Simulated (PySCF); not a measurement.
# C4H9F (2-fluorobutane): levels of theory compared

Aim: a comparison of 6 runs (HF/3-21G, HF/def2-SVP, B3LYP/6-31G, wB97X/3-21G, B3LYP/6-31G*, MP2/def2-SVPD) of C4H9F (2-fluorobutane). The job is set up through a Python script.

The calculation is run with PySCF 2.14.0.

### Step 1. The molecule

C4H9F: 14 atoms, total charge 0, spin state singlet. SMILES: `CCC(C)F`. The coordinates come from a PBE0-D4/def2-TZVP relaxation. This is one conformer, not always the lowest.

Bond lengths: C1–C2 1.518 Å, C2–C3 1.512 Å, C3–C4 1.507 Å, C3–F5 1.397 Å, C1–H6 1.092 Å, C1–H7 1.091 Å, C1–H8 1.094 Å, C2–H9 1.095 Å, C2–H10 1.096 Å, C3–H11 1.098 Å, C4–H12 1.092 Å, C4–H13 1.093 Å, C4–H14 1.091 Å. Some angles: C1–C2–C3 113.3°, C2–C3–C4 113.8°, C2–C3–F5 108.6°, C4–C3–F5 108.2°, C1–C2–H9 110.3°, C1–C2–H10 110.4°, C3–C2–H9 107.8°, C3–C2–H10 108.1°, C2–C1–H6 111.1°, C2–C1–H7 110.9°.

### Step 2. Energy and forces at HF/3-21G (run 1)

geometry.xyz reads:

```xyz
14
C4H9F
C     -0.960100     1.685600    -0.056600
C     -0.021700     0.612000     0.464200
C      0.018400    -0.621200    -0.409700
C      0.933500    -1.702700     0.104900
F      0.455600    -0.249600    -1.683400
H     -0.954000     2.562900     0.593300
H     -0.667500     2.004900    -1.058200
H     -1.988600     1.317900    -0.110000
H     -0.322300     0.299700     1.470200
H      0.998000     1.003500     0.548800
H     -0.997600    -1.014000    -0.544500
H      0.582600    -2.067600     1.072800
H      1.948400    -1.317100     0.227100
H      0.962100    -2.543300    -0.590200
```

input.py reads:

```python
# CCC(C)F
import pyscf.grad
from pyscf import gto

system = gto.M(
    atom='geometry.xyz',
    basis='3-21g',
    max_memory=1860,
    verbose=3,
    spin=0,
)

calc0 = system.RHF()
calc0.conv_tol = 1e-10
calc0.kernel()
if not calc0.converged:
    calc0 = calc0.newton().run(calc0.mo_coeff, calc0.mo_occ)

energy = calc0.e_tot
print('E = %.10f Eh' % energy)
grad = calc0.Gradients().kernel()
calc0.analyze()
```

The run is started by

```
$ OMP_NUM_THREADS=1 python input.py
```

The log of the run:

```text
converged SCF energy = -254.755409510265
[... 17 lines left out ...]
MO #8   energy= -1.00266195989828  occ= 2
[... 10 lines left out ...]
MO #19  energy= -0.488257566573895 occ= 2
[... 10 lines left out ...]
MO #30  energy= 0.371582705627338  occ= 0
[... 10 lines left out ...]
MO #41  energy= 1.04979786359941   occ= 0
[... 10 lines left out ...]
MO #52  energy= 1.41023034479899   occ= 0
[... 10 lines left out ...]
MO #63  energy= 4.1194078155629    occ= 0
[... 15 lines left out ...]
Dipole moment(X, Y, Z, Debye): -0.52324, -0.46775,  1.93917
```

Wall time 5.1 s (1 thread of Intel Xeon at 2.70GHz, shared host); peak memory 0.14 GiB.

### Step 3. Energy and gradient at HF/def2-SVP (run 2)

calc.py reads:

```python
# CCC(C)F
from pyscf import gto

mol = gto.Mole()
mol.atom = '''
C     -0.960100     1.685600    -0.056600
C     -0.021700     0.612000     0.464200
C      0.018400    -0.621200    -0.409700
C      0.933500    -1.702700     0.104900
F      0.455600    -0.249600    -1.683400
H     -0.954000     2.562900     0.593300
H     -0.667500     2.004900    -1.058200
H     -1.988600     1.317900    -0.110000
H     -0.322300     0.299700     1.470200
H      0.998000     1.003500     0.548800
H     -0.997600    -1.014000    -0.544500
H      0.582600    -2.067600     1.072800
H      1.948400    -1.317100     0.227100
H      0.962100    -2.543300    -0.590200
'''
mol.basis = 'def2-svp'
mol.charge = 0
mol.max_memory = 1860
mol.spin = 0
mol.verbose = 4
mol.build()

mf = mol.RHF()
mf.conv_tol = 1e-10
mf.kernel()
if not mf.converged:
    mf = mf.newton().run(mf.mo_coeff, mf.mo_occ)

e_tot = mf.e_tot
print('E = %.10f Eh' % e_tot)
grad = mf.nuc_grad_method().kernel()
mf.analyze()
```

The run is started by

```
$ OMP_NUM_THREADS=1 python calc.py
```

The log of the run:

```text
PySCF version 2.14.0

[... 99 lines left out ...]
MO #10  energy= -0.802372248655628 occ= 2
[... 20 lines left out ...]
MO #31  energy= 0.348676264460563  occ= 0
[... 20 lines left out ...]
MO #52  energy= 0.944458342879659  occ= 0
[... 20 lines left out ...]
MO #73  energy= 2.00882605033877   occ= 0
[... 20 lines left out ...]
MO #94  energy= 2.70542814436094   occ= 0
[... 20 lines left out ...]
MO #115 energy= 4.22254521424331   occ= 0
[... 132 lines left out ...]
Dipole moment(X, Y, Z, Debye): -0.53164, -0.47791,  1.94733
```

Wall time 18 s (1 thread of Intel Xeon at 2.70GHz, shared host); peak memory 0.29 GiB.

Runs 3 to 5 aren't shown in full; the table further down has their settings and results.

### Step 4. Energy and forces at MP2/def2-SVPD (run 6)

job.py reads:

```python
import pyscf.grad
from pyscf import gto, scf, mp

mol = gto.M(
    atom='''
C     -1.814326     3.185322    -0.106958
C     -0.041007     1.156512     0.877211
C      0.034771    -1.173898    -0.774221
C      1.764059    -3.217637     0.198232
F      0.860959    -0.471676    -3.181165
H     -1.802799     4.843179     1.121175
H     -1.261392     3.788712    -1.999708
H     -3.757909     2.490470    -0.207870
H     -0.609059     0.566351     2.778275
H      1.885947     1.896340     1.037082
H     -1.885191    -1.916182    -1.028956
H      1.100954    -3.907198     2.027298
H      3.681942    -2.488958     0.429157
H      1.818106    -4.806140    -1.115316
''',
    unit='bohr',
    basis='def2-svpd',
    charge=0,
    verbose=4,
    max_memory=1860,
)

hf = scf.RHF(mol)
hf.conv_tol = 1e-10
hf.kernel()
if not hf.converged:
    hf = hf.newton().run(hf.mo_coeff, hf.mo_occ)

pt = mp.MP2(hf, frozen=5).run()
e_tot = pt.e_tot
print(f'total energy: {e_tot:.8f} hartree')
grad = pt.Gradients().kernel()
hf.analyze()
```

The run is started by

```
$ OMP_NUM_THREADS=1 python job.py
```

The log of the run:

```text
PySCF version 2.14.0

[... 114 lines left out ...]
MO #20  energy= -0.481884578792716 occ= 2
[... 30 lines left out ...]
MO #51  energy= 0.447390051653004  occ= 0
[... 30 lines left out ...]
MO #82  energy= 0.730879152120134  occ= 0
[... 30 lines left out ...]
MO #113 energy= 1.48195405945367   occ= 0
[... 30 lines left out ...]
MO #144 energy= 2.42288712595028   occ= 0
[... 30 lines left out ...]
MO #175 energy= 4.38581387796628   occ= 0
[... 192 lines left out ...]
Dipole moment(X, Y, Z, Debye): -0.54119, -0.46512,  1.98078
```

It took 3.1 min on 1 thread of Intel Xeon at 2.70GHz, shared host; peak memory 1.8 GiB.

### Step 5. All runs side by side

```tsv
run	level	integration grid	Cartesian functions	energy (Eh)	dipole moment (D) of the reference	HOMO energy (eV)	LUMO energy (eV)	wall time
1	HF/3-21G	–	no	-254.755410	2.06	-12.51	7.09	5.1 s
2	HF/def2-SVP	–	no	-255.965060	2.07	-12.79	4.75	18 s
3	B3LYP/6-31G	5	no	-257.635554	1.93	-8.49	2.45	35 s
4	wB97X/3-21G	5	no	-256.232999	1.72	-10.87	5.70	32 s
5	B3LYP/6-31G* (Cartesian functions)	5	yes	-257.691948	1.61	-8.43	2.54	50 s
6	MP2/def2-SVPD	–	no	-256.774718	2.11	-12.83	2.75	3.1 min
```

### Step 6. Results

```
                                          quantity          value
                               run 6: total energy  -256.77472 Eh
       run 6: dipole moment (Hartree–Fock density)         2.11 D
        run 6: HOMO energy (Hartree–Fock orbitals)      -12.83 eV
        run 6: LUMO energy (Hartree–Fock orbitals)        2.75 eV
      run 6: HOMO–LUMO gap (Hartree–Fock orbitals)       15.58 eV
run 6: correlation energy (5 core orbitals frozen)     -796.3 mEh
                   run 6: largest force on an atom     0.517 eV/Å
```

**Reading.** Over runs 1, 2, 3, 4, 5 the dipole moment (its size) runs from 1.61 D (B3LYP/6-31G*) to 2.07 D (HF/def2-SVP). The two ends differ in method and basis. Over runs 1, 2, 3, 4, 5 the HOMO–LUMO gap runs from 10.94 eV (B3LYP/6-31G) to 19.59 eV (HF/3-21G). Totals of different functionals can't be ranked against each other. All runs together took 5.5 min, the longest 3.1 min.
